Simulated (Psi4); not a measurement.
# SiH (SMILES [SiH]) at U-wB97X-V/pcSseg-2

Aim: the vertical ionisation energy of SiH at U-wB97X-V/pcSseg-2, from 2 runs. 

The results are computed with Psi4 1.11.

8 further runs of the same task are left out: 5 that didn't finish, 3 set aside as unsound or not needed.

**1. Starting point**

The species is SiH (2 atoms), meant as a doublet with charge 0. SMILES: `[SiH]`. The coordinates come from a GFN2-xTB relaxation.

Bond lengths: Si1–H2 1.517 Å.

**2. A single-point energy at U-wB97X-V/pcSseg-2**

Contents of calc.py:

```python
import psi4

psi4.set_memory(1600000000)
psi4.set_num_threads(1)
psi4.core.set_output_file('output.dat', False)

geom = psi4.geometry("""
0 2
Si     0.000000     0.000000     0.000000
H      0.000000     0.000000     1.516560
symmetry c1
""")

psi4.set_options({
    'basis': 'pcSseg-2',
    'reference': 'uks',
    'scf_type': 'direct',
})

e = psi4.energy("wb97x-v")
print('E =', round(e, 9))
```

Command:

```
python calc.py
```

output.dat:

```text
=> Loading Basis Set <=

    Name: PCSSEG-2
    Role: ORBITAL
    Keyword: BASIS

         ---------------------------------------------------------
                                   SCF
                              UKS Reference
                        1 Threads,   1525 MiB Core
         ---------------------------------------------------------

  ==> Geometry <==

    Molecular point group: c1
    Full point group: C_inf_v

    Geometry (in Angstrom), charge = 0, multiplicity = 2:

       Center              X                  Y                   Z               Mass
    ------------   -----------------  -----------------  -----------------  -----------------
         SI           0.000000000000     0.000000000000    -0.052732110791    27.976926534650
         H            0.000000000000     0.000000000000     1.463827889209     1.007825032230

  Running in c1 symmetry.

  Rotational constants: A = ************  B =      7.53463  C =      7.53463 [cm^-1]
  Rotational constants: A = ************  B = 225882.42627  C = 225882.42627 [MHz]
  Nuclear repulsion =    4.885056278274516

  Charge       = 0
  Multiplicity = 2
  Electrons    = 15
  Nalpha       = 8
  Nbeta        = 7

  ==> Algorithm <==

  SCF Algorithm Type is DIRECT.
  DIIS enabled.
  MOM disabled.
  Fractional occupation disabled.
  Guess Type is SAD.
  Energy threshold   = 1.00e-06
  Density threshold  = 1.00e-06
  Integral threshold = 1.00e-12

  ==> Primary Basis <==

  Basis Set: PCSSEG-2
    Blend: PCSSEG-2
    Number of shells: 21
    Number of basis functions: 57
    Number of Cartesian functions: 63
    Spherical Harmonics?: true
    Max angular momentum: 3

  ==> DFT Potential <==

   => LibXC <=

    Version 7.1.2

   => Composite Functional: WB97X-V <=

    wB97X-V Hyb-GGA Exchange-Correlation Functional

    Deriv               =              1
    GGA                 =           TRUE
    Meta                =          FALSE

    Exchange Hybrid     =           TRUE
    MP2 Hybrid          =          FALSE

   => Exchange-Correlation Functionals <=

    1.0000   wB97X-V range-separated functional

   => Exact (HF) Exchange <=

    0.8330            HF,LR [omega = 0.3000]
    0.1670               HF

   => LibXC Density Thresholds  <==

    XC_HYB_GGA_XC_WB97X_V:  1.00E-14

   => VV10 Non-Local Parameters <=

    VV10 B              =     6.0000E+00
    VV10 C              =     1.0000E-02

   => Molecular Quadrature <=

    Radial Scheme          =       TREUTLER
    Pruning Scheme         =           NONE
    Nuclear Scheme         =       TREUTLER

    Blocking Scheme        =         OCTREE
    BS radius alpha        =              1
    Pruning alpha          =              1
    Radial Points          =             75
    Spherical Points       =            302
    Total Points           =          43517
    Total Blocks           =            395
    Max Points             =            255
    Max Functions          =             57
    Weights Tolerance      =       1.00E-15

   => Loading Basis Set <=

    Name: (PCSSEG-2 AUX)
    Role: JKFIT
    Keyword: DF_BASIS_SCF

  Starting with a DF guess...

  ==> Integral Setup <==

  DFHelper Memory: AOs need 0.011 GiB; user supplied 1.056 GiB.
  SCF_SUBTYPE=INCORE selected. In-core MEM_DF algorithm will be used.
  Using in-core AOs.

  ==> MemDFJK: Density-Fitted J/K Matrices <==

    J tasked:                   Yes
    K tasked:                   Yes
    wK tasked:                  Yes
    Omega:                3.000E-01
    Memory [MiB]:              1081
    Algorithm:                 Core
    Schwarz Cutoff:           1E-12
    Mask sparsity (%):       0.0000
    Fitting Condition:        1E-10

   => Auxiliary Basis Set <=

  Basis Set: (PCSSEG-2 AUX)
    Blend: DEF2-UNIVERSAL-JKFIT
    Number of shells: 44
    Number of basis functions: 146
    Number of Cartesian functions: 175
    Spherical Harmonics?: true
    Max angular momentum: 4

  Cached 100.0% of DFT collocation blocks in 0.062 [GiB].

  Minimum eigenvalue in the overlap matrix is 1.4602438595E-02.
  Reciprocal condition number of the overlap matrix is 3.5482639776E-03.
    Using symmetric orthogonalization.

  ==> Pre-Iterations <==

  SCF Guess: Superposition of Atomic Densities via on-the-fly atomic UHF (no occupation information).

   -------------------------
    Irrep   Nso     Nmo
   -------------------------
     A         57      57
   -------------------------
    Total      57      57
   -------------------------

  ==> Iterations <==

                           Total Energy        Delta E     RMS |[F,P]|

   @DF-UKS iter SAD:  -289.38951178737778   -2.89390e+02   0.00000e+00
   @DF-UKS iter   1:  -289.93339215755435   -5.43880e-01   4.19283e-03 ADIIS/DIIS
   @DF-UKS iter   2:  -289.94146650562442   -8.07435e-03   1.81538e-03 ADIIS/DIIS
   @DF-UKS iter   3:  -289.94257430736269   -1.10780e-03   1.28399e-04 ADIIS/DIIS
   @DF-UKS iter   4:  -289.94265605372277   -8.17464e-05   3.20579e-05 DIIS
   @DF-UKS iter   5:  -289.94266240923827   -6.35552e-06   6.54088e-06 DIIS
   @DF-UKS iter   6:  -289.94266276937435   -3.60136e-07   2.29153e-06 DIIS
   @DF-UKS iter   7:  -289.94266282881949   -5.94451e-08   8.34312e-07 DIIS

  DF guess converged.

  ==> DirectJK: Integral-Direct J/K Matrices <==

    J tasked:                  Yes
    K tasked:                  Yes
    wK tasked:                 Yes
    Omega:               3.000E-01
    Integrals threads:           1
    Screening Type:           CSAM
    Screening Cutoff:        1E-12
    Incremental Fock:           No

   @UKS iter   8:  -289.94262859424003   -2.89943e+02   5.64223e-06 DIIS
   @UKS iter   9:  -289.94262863495874   -4.07187e-08   7.10118e-07 DIIS
  Energy and wave function converged.

  ==> Post-Iterations <==

   Electrons on quadrature grid:
      Nalpha   =    8.0000000648 ; deviation = 6.481e-08
      Nbeta    =    7.0000000845 ; deviation = 8.445e-08
      Ntotal   =   15.0000001493 ; deviation = 1.493e-07

   @Spin Contamination Metric:   3.507539907E-03
   @S^2 Expected:                7.500000000E-01
   @S^2 Observed:                7.535075399E-01
   @S   Expected:                5.000000000E-01
   @S   Observed:                5.000000000E-01

    Orbital Energies [Eh]
    ---------------------

    Alpha Occupied:

       1A    -66.161219     2A     -5.411584     3A     -3.767052
       4A     -3.762304     5A     -3.755986     6A     -0.605973
       7A     -0.374723     8A     -0.277996

    Alpha Virtual:

       9A     -0.038067    10A      0.103409    11A      0.171127
      12A      0.193205    13A      0.199679    14A      0.246044
      15A      0.444561    16A      0.516269    17A      0.523896
      18A      0.564960    19A      0.568408    20A      0.731885
      21A      0.961439    22A      0.962183    23A      0.972782
      24A      1.009072    25A      1.012557    26A      1.408033
      27A      1.661075    28A      1.686655    29A      1.686752
      30A      1.689036    31A      1.691061    32A      1.852756
      33A      1.856514    34A      2.093158    35A      3.115288
      36A      3.115830    37A      3.171227    38A      3.182427
      39A      3.413171    40A      3.911966    41A      3.922082
      42A      3.958442    43A      3.958517    44A      3.965585
      45A      4.295913    46A      4.300461    47A      4.632625
      48A      4.635839    49A      4.823457    50A      5.146072
      51A     12.991213    52A     14.144641    53A     14.151839
      54A     14.418079    55A     51.163339    56A     51.166267
      57A     51.315697

    Beta Occupied:

       1A    -66.158235     2A     -5.408538     3A     -3.765115
       4A     -3.754027     5A     -3.751555     6A     -0.576381
       7A     -0.360323

    Beta Virtual:

       8A     -0.031196     9A     -0.007826    10A      0.108458
      11A      0.173345    12A      0.204898    13A      0.223354
      14A      0.252843    15A      0.452101    16A      0.528603
      17A      0.551933    18A      0.605822    19A      0.606274
      20A      0.742581    21A      0.966427    22A      0.977032
      23A      0.988936    24A      1.010070    25A      1.024116
      26A      1.413695    27A      1.663235    28A      1.713138
      29A      1.713601    30A      1.719798    31A      1.719827
      32A      1.858504    33A      1.882411    34A      2.102470
      35A      3.121784    36A      3.122139    37A      3.171465
      38A      3.188841    39A      3.417508    40A      3.914976
      41A      3.938836    42A      3.959540    43A      3.959682
      44A      3.967787    45A      4.295639    46A      4.304571
      47A      4.632050    48A      4.638407    49A      4.825141
      50A      5.146158    51A     12.995900    52A     14.146944
      53A     14.163813    54A     14.420788    55A     51.165242
      56A     51.175448    57A     51.317649

    Final Occupation by Irrep:
              A
    DOCC [     7 ]
    SOCC [     1 ]
    NA   [     8 ]
    NB   [     7 ]

  @UKS Final Energy:  -289.94262863495874

   => Energetics <=

    Nuclear Repulsion Energy =              4.8850562782745159
    One-Electron Energy =                -411.0339032723643982
    Two-Electron Energy =                 131.9248263354036510
    DFT Exchange-Correlation Energy =     -15.7829048789308146
    Empirical Dispersion Energy =           0.0000000000000000
    VV10 Nonlocal Energy =                  0.0642969026583498
    Total Energy =                       -289.9426286349586803

  UHF NO Occupations:
  HONO-2 :    6  A 1.9999322
  HONO-1 :    7  A 1.9983137
  HONO-0 :    8  A 1.0000000
  LUNO+0 :    9  A 0.0016863
  LUNO+1 :   10  A 0.0000678
  LUNO+2 :   11  A 0.0000008
  LUNO+3 :   12  A 0.0000002

Computation Completed

Properties will be evaluated at   0.000000,   0.000000,   0.000000 [a0]

Properties computed using the SCF density matrix

 Multipole Moments:

 ------------------------------------------------------------------------------------
     Multipole            Electronic (a.u.)      Nuclear  (a.u.)        Total (a.u.)
 ------------------------------------------------------------------------------------

 L = 1.  Multiply by 2.5417464519 to convert [e a0] to [Debye]
 Dipole X            :          0.0000000            0.0000000            0.0000000
 Dipole Y            :         -0.0000000            0.0000000           -0.0000000
 Dipole Z            :         -1.2581356            1.3711443            0.1130088
 Magnitude           :                                                    0.1130088

 ------------------------------------------------------------------------------------

	total time  =         20 seconds =       0.33 minutes
```

On the terminal:

```text
E = -289.942628635
```

It took 22 s on 1 thread of Intel Xeon Platinum 8259CL at 2.50GHz (Skylake/Cascade Lake), shared host; peak memory 0.28 GiB.

(Continued in part 2 of 2.)
